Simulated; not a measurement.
**Worked example: the enthalpy of CH4S + C3H8S2 → H2S2 + C4H10S**

Gas-phase species: CH4S (methanethiol) `CS`, singlet; C3H8S2 (1,3-propanedithiol) `SCCCS`, singlet; H2S2 `SS`, singlet; C4H10S (1-butanethiol) `CCCCS`, singlet. The partners trade CH3 for SH: S–CH3 and C–SH bonds give way to S–SH and C–CH3.

Shapes, held fixed at every level: PBE0-D4/def2-TZVP. Flexible molecules stand in one conformer, not always the lowest. Programs: an electronic-structure code. The zero-point and thermal terms to 298 K, harmonic and unscaled (PBE0-D4/def2-TZVP), stand in the table.

At CCSD(T)/def2-TZVPP; 1 Eh = 2625.50 kJ/mol:

| species | energy (Eh) | H(298 K) − E (kJ/mol) | tabulated ΔfH (kJ/mol) |
| --- | --- | --- | --- |
| CH4S | -438.165187 | 133.0 | -22.9 |
| C3H8S2 | -914.378596 | 293.7 | -29.8 |
| H2S2 | -796.662497 | 60.1 | +15.5 |
| C4H10S | -555.887817 | 368.2 | -88.0 |

Question: Work out the reaction enthalpy at 298 K from the calculation and from the table of heats.

Answer: 
1. Electronic: (-796.662497) + (-555.887817) − [(-438.165187) + (-914.378596)] = -0.006531 Eh = -17.1 kJ/mol.
2. Zero-point and thermal: (60.1) + (368.2) − [(133.0) + (293.7)] = +1.6 kJ/mol.
3. Computed ΔH = -15.5 kJ/mol.
4. From the heats of formation (CRC Handbook of Chemistry and Physics): (15.5) + (-88.0) − [(-22.9) + (-29.8)] = -19.8 kJ/mol.
5. Computed less tabulated: +4.3 kJ/mol. Tabulated heats carry uncertainties of their own.

Wall times with 4 to 15 atoms in the input: CCSD(T)/def2-TZVPP single point (4 runs), 1.4 s to 18 min each; PBE0-D4/def2-TZVP vibrational analysis (4 runs), 7.5 s to 4.7 min each. They ran on 2 to 4 threads of various Arm Neoverse and Intel Xeon processors. Each time covers all that its run computed. The hosts were shared, so the times are rough. The program was a development build.
